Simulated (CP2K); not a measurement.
# A workflow on C3H6FN (SMILES CC=C(N)F)

We compute a geometry optimisation (singlet C3H6FN, GFN1-xTB), then energy and forces (doublet C3H6FN−, GFN1-xTB), then a geometry optimisation (doublet C3H6FN−, GFN1-xTB), then energy and gradient (singlet C3H6FN, GFN1-xTB) of C3H6FN. 

Program for the calculation: CP2K 2026.2.

## 1. The system as given

The species is C3H6FN (11 atoms), meant as a singlet with charge 0. As SMILES, `CC=C(N)F`. The coordinates come from a GFN2-xTB relaxation. This is one conformer, not always the lowest. The run starts from this shape.

Bond lengths: C1–C2 1.494 Å, C2–C3 1.327 Å, C3–N4 1.381 Å, C3–F5 1.359 Å, C1–H6 1.091 Å, C1–H7 1.086 Å, C1–H8 1.089 Å, C2–H9 1.078 Å, N4–H10 1.009 Å, N4–H11 1.007 Å. Some angles: C1–C2–C3 125.4°, C2–C3–N4 129.9°, C2–C3–F5 118.9°, N4–C3–F5 111.1°, C1–C2–H9 116.9°, C3–C2–H9 117.6°, C2–C1–H6 110.3°, C2–C1–H7 111.8°, C2–C1–H8 110.0°, C3–N4–H10 113.5°.

## 2. A structure relaxation at GFN1-xTB (run 1)

Input file calc.inp:

```
&GLOBAL
   PROJECT calc
   RUN_TYPE GEO_OPT
   PRINT_LEVEL LOW
&END GLOBAL

&FORCE_EVAL
   METHOD QUICKSTEP
   &DFT
      CHARGE 0
      MULTIPLICITY 1
      &QS
         METHOD XTB
         EPS_DEFAULT 1.0E-10
         &XTB
            GFN_TYPE 1
            CHECK_ATOMIC_CHARGES F
         &END XTB
      &END QS
      &POISSON
         PERIODIC NONE
         POISSON_SOLVER ANALYTIC
      &END POISSON
      &SCF
         SCF_GUESS ATOMIC
         EPS_SCF 1.0E-07
         MAX_SCF 150
         ADDED_MOS 2
         &DIAGONALIZATION
            ALGORITHM STANDARD
         &END DIAGONALIZATION
         &MIXING
            METHOD BROYDEN_MIXING
            ALPHA 0.2
            NBUFFER 8
         &END MIXING
         &SMEAR ON
            METHOD FERMI_DIRAC
            ELECTRONIC_TEMPERATURE [K] 300
         &END SMEAR
      &END SCF
      &PRINT
         &MOMENTS
            PERIODIC F
            REFERENCE COM
            MAX_MOMENT 1
         &END MOMENTS
         &MULLIKEN OFF
         &END MULLIKEN
         &HIRSHFELD OFF
         &END HIRSHFELD
      &END PRINT
   &END DFT
   # atoms, cell and kinds
   &SUBSYS
      &CELL
         ABC [angstrom] 20.3 18.9 19
         PERIODIC NONE
      &END CELL
      &COORD
         SCALED T
         C    0.43989975   0.46192434   0.52830342
         C    0.49135542   0.51745979   0.53890237
         C    0.54673571   0.52329048   0.50226816
         N    0.57166034   0.48059735   0.44960132
         F    0.58932586   0.57640899   0.51815447
         H    0.39344015   0.48610688   0.51238711
         H    0.45446675   0.42359101   0.48863921
         H    0.43115887   0.43373492   0.57742184
         H    0.48255394   0.55571270   0.57991026
         H    0.60655985   0.50438254   0.42008974
         H    0.53758842   0.45458148   0.42111079
      &END COORD
   &END SUBSYS
&END FORCE_EVAL

# ionic moves
&MOTION
   &GEO_OPT
      OPTIMIZER BFGS
      MAX_ITER 100
      MAX_FORCE 4.5E-04
      RMS_FORCE 3.0E-04
   &END GEO_OPT
   &PRINT
      &TRAJECTORY
         &EACH
            GEO_OPT 1
         &END EACH
      &END TRAJECTORY
      &FORCES ON
         &EACH
            GEO_OPT 1
         &END EACH
      &END FORCES
      &RESTART OFF
      &END RESTART
      &RESTART_HISTORY OFF
      &END RESTART_HISTORY
   &END PRINT
&END MOTION
```

Launch:

```sh
$ OMP_NUM_THREADS=1 cp2k.psmp calc.inp > calc.out
```

Log:

```text
CP2K| version string:                                       CP2K version 2026.2
[...]
 GLOBAL| Method name                                                        CP2K
[...]
 GLOBAL| Run type                                                        GEO_OPT
[...]
                             - Atoms:                                         11
[...]
                             - Spherical basis functions:                     32
[...]
 Number of electrons:                                                         30
[...]
     1 NoMix/Diag. 0.20E+00    0.0     0.50508534       -17.8352802250 -1.78E+01
[...]
  *** SCF run converged in    49 steps ***
[...]
 ENERGY| Total FORCE_EVAL ( QS ) energy [hartree]            -17.912101371739116
[...]
 OPT| Step number                                                              0
[...]
 OPT| Total energy [hartree]                                      -17.9121013717
[...]
 OPT| Step number                                                             16
[...]
 OPT| Total energy [hartree]                                      -17.9126141088
[...]
 OPT| Step number                                                             17
[...]
 OPT| Total energy [hartree]                                      -17.9126149968
[...]
 ***                    GEOMETRY OPTIMIZATION COMPLETED                      ***
[...]
    17 Broy./Diag. 0.20E+00    0.0     0.00000003       -17.9126148518 -2.95E-07
  *** SCF run converged in    17 steps ***
[...]
  Fermi energy:                                                -0.24594505647679
[...]
 TB_DIPOLE| Moment [Debye]         -0.93306099      -1.18292392      -1.59882547
 TB_DIPOLE| Derivative [a.u.]       0.00000000       0.00000000       0.00000000
 ENERGY| Total FORCE_EVAL ( QS ) energy [hartree]            -17.912614851824557
[...]
```

It took 1.6 s on 1 thread of Arm Neoverse N1, shared host; peak memory 0.15 GiB.

The path in brief:

| step | energy from the first frame kept (eV) | largest force (eV/Å) |
| --- | --- | --- |
| 1 | 0.0000 | 0.3694 |
| 2 | -0.0033 | 0.0825 |
| 3 | -0.0037 | 0.0449 |
| 4 | -0.0040 | 0.0310 |
| 5 | -0.0043 | 0.0400 |
| 6 | -0.0045 | 0.0381 |
| 7 | -0.0047 | 0.0315 |
| 8 | -0.0049 | 0.0307 |
| 9 | -0.0050 | 0.0258 |
| 10 | -0.0050 | 0.0179 |
| 11 | -0.0051 | 0.0143 |
| 12 | -0.0051 | 0.0256 |
| 13 | -0.0052 | 0.0337 |
| 14 | -0.0052 | 0.0285 |
| 15 | -0.0053 | 0.0140 |
| 16 | -0.0053 | 0.0057 |
| 17 | -0.0053 | 0.0071 |
| 18 | -0.0053 | 0.0071 |

After the run. Bond lengths: C1–C2 1.503 Å, C2–C3 1.327 Å, C3–N4 1.383 Å, C3–F5 1.340 Å, C1–H6 1.093 Å, C1–H7 1.091 Å, C1–H8 1.093 Å, C2–H9 1.082 Å, N4–H10 1.009 Å, N4–H11 1.008 Å. Some angles: C1–C2–C3 124.3°, C2–C3–N4 129.5°, C2–C3–F5 119.7°, N4–C3–F5 110.8°, C1–C2–H9 117.2°, C3–C2–H9 118.5°, C2–C1–H6 110.5°, C2–C1–H7 111.4°, C2–C1–H8 110.3°, C3–N4–H10 111.4°.

## 3. The doublet anion: energy and gradient at GFN1-xTB (run 2)

Input file job.inp:

```
&GLOBAL
 PROJECT job
 RUN_TYPE ENERGY_FORCE
 PRINT_LEVEL MEDIUM
&END GLOBAL

&FORCE_EVAL
 METHOD QUICKSTEP
 &DFT
  CHARGE -1
  MULTIPLICITY 2
  LSD T
  &QS
   METHOD XTB
   EPS_DEFAULT 1.0E-10
   &XTB
    GFN_TYPE 1
    CHECK_ATOMIC_CHARGES F
   &END XTB
  &END QS
  &POISSON
   PERIODIC NONE
   POISSON_SOLVER ANALYTIC
  &END POISSON
  &SCF
   SCF_GUESS ATOMIC
   EPS_SCF 1.0E-07
   MAX_SCF 50
   &OT
    MINIMIZER DIIS
    PRECONDITIONER FULL_ALL
   &END OT
   &OUTER_SCF
    EPS_SCF 1.0E-07
    MAX_SCF 10
   &END OUTER_SCF
  &END SCF
  &PRINT
   &MOMENTS
    PERIODIC F
    REFERENCE COM
    MAX_MOMENT 1
   &END MOMENTS
   &MO_CUBES
    NLUMO 3
    NHOMO -1
    WRITE_CUBE F
   &END MO_CUBES
   &HIRSHFELD OFF
   &END HIRSHFELD
  &END PRINT
 &END DFT
 &SUBSYS
  &CELL
   ABC 20.3 18.9 19
   PERIODIC NONE
  &END CELL
  &COORD
   SCALED T
   C    0.43997690   0.46223008   0.52945503
   C    0.49100409   0.51888632   0.53997182
   C    0.54643995   0.52372437   0.50332376
   N    0.57058256   0.47991558   0.45106734
   F    0.58938517   0.57560251   0.51775850
   H    0.39303975   0.48555817   0.51346650
   H    0.45519227   0.42439749   0.48925655
   H    0.43177719   0.43342902   0.57854161
   H    0.48123631   0.55820331   0.58005555
   H    0.60696025   0.50363585   0.42363671
   H    0.53552069   0.45870886   0.41994445
  &END COORD
 &END SUBSYS
 &PRINT
  &FORCES ON
  &END FORCES
 &END PRINT
&END FORCE_EVAL
```

Launch:

```sh
$ OMP_NUM_THREADS=1 cp2k.psmp -i job.inp -o job.out
```

Log:

```text
CP2K| version string:                                       CP2K version 2026.2
[...]
 GLOBAL| Method name                                                        CP2K
[...]
 GLOBAL| Run type                                                   ENERGY_FORCE
[...]
                             - Atoms:                                         11
[...]
                             - Spherical basis functions:                     32
[...]
 Number of electrons:                                                         16
[...]
     1 OT DIIS     0.15E+00    0.0     0.01643325       -17.9411003131 -1.79E+01
[...]
    23 OT DIIS     0.15E+00    0.0     0.00000008       -17.9853745325 -5.93E-12
  *** SCF run converged in    23 steps ***
[...]
 TB_DIPOLE| Moment [Debye]          0.61736071      -0.51936492      -1.73063766
 TB_DIPOLE| Derivative [a.u.]       0.00000000       0.00000000       0.00000000
[...]
 ENERGY| Total FORCE_EVAL ( QS ) energy [hartree]            -17.985374532503364
 FORCES| Atomic forces [hartree/bohr]
 FORCES|   Atom     x               y               z               |f|
 FORCES|      1  6.58601874E-03  5.36264460E-03  2.07253094E-03   8.74236721E-03
 FORCES|      2 -1.02646388E-01 -1.01514577E-02  7.56004795E-02   1.27885752E-01
 FORCES|      3  5.27314041E-02  1.88162968E-02 -5.51463745E-02   7.85861096E-02
 FORCES|      4  3.06284080E-02 -5.20811282E-02 -2.68958641E-02   6.61356999E-02
 FORCES|      5  3.66906460E-02  3.81900445E-02  1.30328655E-02   5.45393306E-02
 FORCES|      6 -1.19389623E-02 -7.20386604E-04 -2.85479893E-03   1.22966522E-02
 FORCES|      7 -2.81840436E-04 -2.54800273E-03 -1.70434736E-03   3.07840087E-03
 FORCES|      8 -5.05180478E-03 -6.98829149E-03  3.13339316E-03   9.17469902E-03
 FORCES|      9 -1.79060090E-03  8.82016683E-04  2.12469223E-03   2.91522248E-03
 FORCES|     10 -2.84108143E-03  3.42472748E-03 -3.89049891E-03   5.91070924E-03
 FORCES|     11 -2.08579883E-03  5.81353673E-03 -5.47207748E-03   8.25175121E-03
 FORCES| Sum     8.93382590E-17  8.67361738E-18 -1.33573708E-16
 FORCES| Total atomic force                                       1.60930083E-16
[...]
```

It took 1.2 s on 1 thread of Arm Neoverse N1, shared host; peak memory 0.15 GiB.

## 4. The doublet anion: a structure relaxation at GFN1-xTB (run 3)

Input file gas.inp:

```
&GLOBAL
 PROJECT gas
 RUN_TYPE GEO_OPT
 PRINT_LEVEL LOW
&END GLOBAL

! ionic moves
&MOTION
 &GEO_OPT
  OPTIMIZER BFGS
  MAX_ITER 100
  MAX_FORCE 4.5E-04
  RMS_FORCE 3.0E-04
 &END GEO_OPT
 &PRINT
  &TRAJECTORY
   &EACH
    GEO_OPT 1
   &END EACH
  &END TRAJECTORY
  &FORCES ON
   &EACH
    GEO_OPT 1
   &END EACH
  &END FORCES
  &RESTART OFF
  &END RESTART
  &RESTART_HISTORY OFF
  &END RESTART_HISTORY
 &END PRINT
&END MOTION

&FORCE_EVAL
 METHOD QUICKSTEP
 &DFT
  CHARGE -1
  MULTIPLICITY 2
  UNRESTRICTED_KOHN_SHAM T
  ! Quickstep
  &QS
   METHOD XTB
   EPS_DEFAULT 1.0E-10
   &XTB
    GFN_TYPE 1
    CHECK_ATOMIC_CHARGES F
   &END XTB
  &END QS
  &POISSON
   PERIODIC NONE
   POISSON_SOLVER ANALYTIC
  &END POISSON
  &SCF
   SCF_GUESS ATOMIC
   EPS_SCF 1.0E-07
   MAX_SCF 50
   &OT ON
    MINIMIZER DIIS
    PRECONDITIONER FULL_ALL
   &END OT
   &OUTER_SCF
    EPS_SCF 1.0E-07
    MAX_SCF 10
   &END OUTER_SCF
  &END SCF
  ! extra output
  &PRINT
   &MOMENTS
    PERIODIC F
    REFERENCE COM
    MAX_MOMENT 1
   &END MOMENTS
   &MULLIKEN OFF
   &END MULLIKEN
   &HIRSHFELD OFF
   &END HIRSHFELD
  &END PRINT
 &END DFT
 &SUBSYS
  ! box in angstrom
  &CELL
   ABC [angstrom] 20.3 18.9 19
   PERIODIC NONE
  &END CELL
  &COORD
   SCALED T
   C    0.43997690   0.46223008   0.52945503
   C    0.49100409   0.51888632   0.53997182
   C    0.54643995   0.52372437   0.50332376
   N    0.57058256   0.47991558   0.45106734
   F    0.58938517   0.57560251   0.51775850
   H    0.39303975   0.48555817   0.51346650
   H    0.45519227   0.42439749   0.48925655
   H    0.43177719   0.43342902   0.57854161
   H    0.48123631   0.55820331   0.58005555
   H    0.60696025   0.50363585   0.42363671
   H    0.53552069   0.45870886   0.41994445
  &END COORD
 &END SUBSYS
&END FORCE_EVAL
```

Launch:

```sh
$ OMP_NUM_THREADS=1 cp2k.psmp -i gas.inp > gas.out 2>&1
```

Log:

```text
CP2K| version string:                                       CP2K version 2026.2
[...]
 GLOBAL| Method name                                                        CP2K
[...]
 GLOBAL| Run type                                                        GEO_OPT
[...]
                             - Atoms:                                         11
[...]
                             - Spherical basis functions:                     32
[...]
 Number of electrons:                                                         16
[...]
     1 OT DIIS     0.15E+00    0.0     0.01643325       -17.9411003131 -1.79E+01
[...]
  *** SCF run converged in    23 steps ***
[...]
 ENERGY| Total FORCE_EVAL ( QS ) energy [hartree]            -17.985374532503364
[...]
 OPT| Step number                                                              0
[...]
 OPT| Total energy [hartree]                                      -17.9853745325
[...]
 OPT| Step number                                                             77
[...]
 OPT| Total energy [hartree]                                      -18.0372291631
[...]
 OPT| Step number                                                             78
[...]
 OPT| Total energy [hartree]                                      -18.0372293278
[...]
 ***                    GEOMETRY OPTIMIZATION COMPLETED                      ***
[...]
     5 OT DIIS     0.15E+00    0.0     0.00000007       -18.0372293278 -1.17E-11
  *** SCF run converged in     5 steps ***
[...]
 TB_DIPOLE| Moment [Debye]          0.32768302      -0.83424013      -1.33893781
 TB_DIPOLE| Derivative [a.u.]       0.00000000       0.00000000       0.00000000
 ENERGY| Total FORCE_EVAL ( QS ) energy [hartree]            -18.037229327819276
[...]
```

Run time: 20 s. Hardware: 1 thread of Arm Neoverse N1, shared host; peak memory 0.15 GiB.

Step by step:

| step | energy from the first frame kept (eV) | largest force (eV/Å) |
| --- | --- | --- |
| 1 | 0.0000 | 2.0072 |
| 5 | -0.3909 | 0.7791 |
| 9 | -0.4262 | 0.1519 |
| 13 | -0.4367 | 0.1004 |
| 17 | -0.4448 | 0.0815 |
| 21 | -0.4498 | 0.1142 |
| 25 | -0.4522 | 0.1071 |
| 29 | -0.4653 | 0.5140 |
| 33 | -0.4801 | 0.1681 |
| 37 | -0.4933 | 0.2359 |
| 41 | -0.5058 | 0.7671 |
| 45 | -0.5236 | 0.0715 |
| 49 | -0.5299 | 0.0904 |
| 53 | -0.5390 | 0.3799 |
| 57 | -0.5483 | 0.0903 |
| 61 | -0.5527 | 0.0949 |
| 65 | -0.5523 | 0.2961 |
| 69 | -0.5582 | 0.0717 |
| 73 | -0.5589 | 0.0301 |
| 77 | -0.5591 | 0.0095 |
| 79 | -0.5591 | 0.0067 |

After the run. Bond lengths: C1–C2 1.516 Å, C2–C3 1.448 Å, C3–N4 1.445 Å, C3–F5 1.455 Å, C1–H6 1.109 Å, C1–H7 1.095 Å, C1–H8 1.098 Å, C2–H9 1.094 Å, N4–H10 1.019 Å, N4–H11 1.016 Å. Some angles: C1–C2–C3 114.9°, C2–C3–N4 116.0°, C2–C3–F5 111.0°, N4–C3–F5 106.3°, C1–C2–H9 113.0°, C3–C2–H9 113.6°, C2–C1–H6 113.8°, C2–C1–H7 110.0°, C2–C1–H8 110.7°, C3–N4–H10 108.2°.

## 5. Energy and forces at GFN1-xTB (run 4)

Input file mol.inp:

```
&GLOBAL
 PROJECT_NAME mol
 RUN_TYPE ENERGY_FORCE
 PRINT_LEVEL MEDIUM
&END GLOBAL

&FORCE_EVAL
 METHOD QS
 &DFT
  &QS
   METHOD XTB
   EPS_DEFAULT 1.0E-10
   &XTB
    GFN_TYPE 1
    CHECK_ATOMIC_CHARGES F
   &END XTB
  &END QS
  &POISSON
   PERIODIC NONE
   POISSON_SOLVER ANALYTIC
  &END POISSON
  &SCF
   SCF_GUESS ATOMIC
   EPS_SCF 1.0E-07
   MAX_SCF 150
   ADDED_MOS 2
   &DIAGONALIZATION
    ALGORITHM STANDARD
   &END DIAGONALIZATION
   &MIXING
    METHOD BROYDEN_MIXING
    ALPHA 0.2
    NBUFFER 8
   &END MIXING
   &SMEAR ON
    METHOD FERMI_DIRAC
    ELECTRONIC_TEMPERATURE [K] 300
   &END SMEAR
  &END SCF
  &PRINT
   &MOMENTS
    PERIODIC F
    REFERENCE COM
    MAX_MOMENT 1
   &END MOMENTS
   &MO ON
    ENERGIES T
    OCCUPATION_NUMBERS T
    NDIGITS 6
    &EACH
     QS_SCF 0
    &END EACH
    ADD_LAST NUMERIC
   &END MO
   &HIRSHFELD OFF
   &END HIRSHFELD
  &END PRINT
 &END DFT
 &SUBSYS
  &CELL
   ABC 20.1 19.2 19.9
   PERIODIC NONE
  &END CELL
  &COORD
   SCALED T
   C    0.44819582   0.45666474   0.54776377
   C    0.49899806   0.51492167   0.55062633
   C    0.52881657   0.53281031   0.48670286
   N    0.55783866   0.47574990   0.44947422
   F    0.58143706   0.58410807   0.49533864
   H    0.39823542   0.47367901   0.53072658
   H    0.46507388   0.41589193   0.51323744
   H    0.44164522   0.43288641   0.59748452
   H    0.48166239   0.56013443   0.57917337
   H    0.60176458   0.46279260   0.47174196
   H    0.56828672   0.49334734   0.40251548
  &END COORD
 &END SUBSYS
 &PRINT
  &FORCES ON
  &END FORCES
 &END PRINT
&END FORCE_EVAL
```

Launch:

```sh
$ OMP_NUM_THREADS=1 cp2k.psmp -i mol.inp > mol.out 2>&1
```

Log:

```text
CP2K| version string:                                       CP2K version 2026.2
[...]
 GLOBAL| Method name                                                        CP2K
[...]
 GLOBAL| Run type                                                   ENERGY_FORCE
[...]
                             - Atoms:                                         11
[...]
                             - Spherical basis functions:                     32
[...]
 Number of electrons:                                                         30
[...]
     1 NoMix/Diag. 0.20E+00    0.0     0.55483655       -17.7779917321 -1.78E+01
[...]
    34 Broy./Diag. 0.20E+00    0.0     0.00000004       -17.8603995288 -3.65E-07
  *** SCF run converged in    34 steps ***
[...]
  Fermi energy:                                                -0.34771901445370
[...]
 TB_DIPOLE| Moment [Debye]         -1.07403310      -1.42749337      -0.21534470
 TB_DIPOLE| Derivative [a.u.]       0.00000000       0.00000000       0.00000000
[...]
 ENERGY| Total FORCE_EVAL ( QS ) energy [hartree]            -17.860399360904808
 FORCES| Atomic forces [hartree/bohr]
 FORCES|   Atom     x               y               z               |f|
 FORCES|      1  2.40140749E-03 -4.85437818E-03  2.83947503E-03   6.11509312E-03
 FORCES|      2 -1.96204943E-02  3.26768643E-02 -8.46178465E-02   9.28058253E-02
 FORCES|      3  5.42209965E-02 -3.73499226E-02  8.90831054E-02   1.10773340E-01
 FORCES|      4 -1.76553569E-02  2.43537057E-02 -1.03846956E-03   3.00980569E-02
 FORCES|      5 -3.90282874E-02 -1.74274061E-02 -1.35519976E-02   4.48394730E-02
 FORCES|      6  1.09670241E-02  2.10647318E-03  3.56484270E-03   1.17226682E-02
 FORCES|      7 -1.96577211E-04  1.88463018E-03  8.92459433E-04   2.09450647E-03
 FORCES|      8  1.54108844E-03  3.38158324E-03 -2.38691344E-03   4.41671989E-03
 FORCES|      9  1.06423804E-02 -6.14030636E-03  6.39452276E-03   1.38511207E-02
 FORCES|     10 -3.43337605E-03  3.19276729E-03 -4.33564008E-04   4.70848296E-03
 FORCES|     11  1.61194993E-04 -1.82401065E-03 -7.45614217E-04   1.97710375E-03
 FORCES| Sum    -7.49725802E-17 -4.48426019E-16  2.22261445E-16
 FORCES| Total atomic force                                       5.06070086E-16
[...]
```

It took 0.61 s on 1 thread of Arm Neoverse N1, shared host; peak memory 0.15 GiB.

## 6. Outcome

```
                                                  quantity         value
                  run 1, GFN1-xTB: total energy at the end  -17.91261 Eh
run 1, GFN1-xTB: dipole moment (from atomic charges alone)        2.20 D
                        run 1, GFN1-xTB: dispersion energy  -8.04 kJ/mol
                        doublet anion, run 2: total energy  -17.98537 Eh
  doublet anion, run 2: HOMO energy (highest over α and β)       1.74 eV
                   doublet anion, run 2: dispersion energy  -8.04 kJ/mol
            doublet anion, run 2: largest force on an atom    6.576 eV/Å
             doublet anion, run 3: total energy at the end  -18.03723 Eh
                   doublet anion, run 3: dispersion energy  -8.00 kJ/mol
                             run 4, GFN1-xTB: total energy  -17.86040 Eh
run 4, GFN1-xTB: dipole moment (from atomic charges alone)        1.80 D
                              run 4, GFN1-xTB: HOMO energy     -11.64 eV
                              run 4, GFN1-xTB: LUMO energy      -8.57 eV
                            run 4, GFN1-xTB: HOMO–LUMO gap       3.07 eV
                        run 4, GFN1-xTB: dispersion energy  -8.00 kJ/mol
                 run 4, GFN1-xTB: largest force on an atom    5.696 eV/Å
```

In words: The optimisation (run 1, GFN1-xTB) took 17 steps and changed the energy by -0.014 eV. The largest force (run 4, GFN1-xTB) is 5.70 eV/Å: the shape isn't a stationary point for this species at this level. Mulliken charges (doublet anion, run 2) run from -0.51 on N4 to +0.19 on C3. The HOMO (doublet anion, run 2) lies at positive energy, 1.74 eV: the electron is unbound at this level or held by a compact basis; values depend on the basis. The optimisation (doublet anion, run 3) took 78 steps and changed the energy by -1.411 eV. Mulliken charges (run 4, GFN1-xTB) run from -0.47 on N4 to +0.30 on C3.
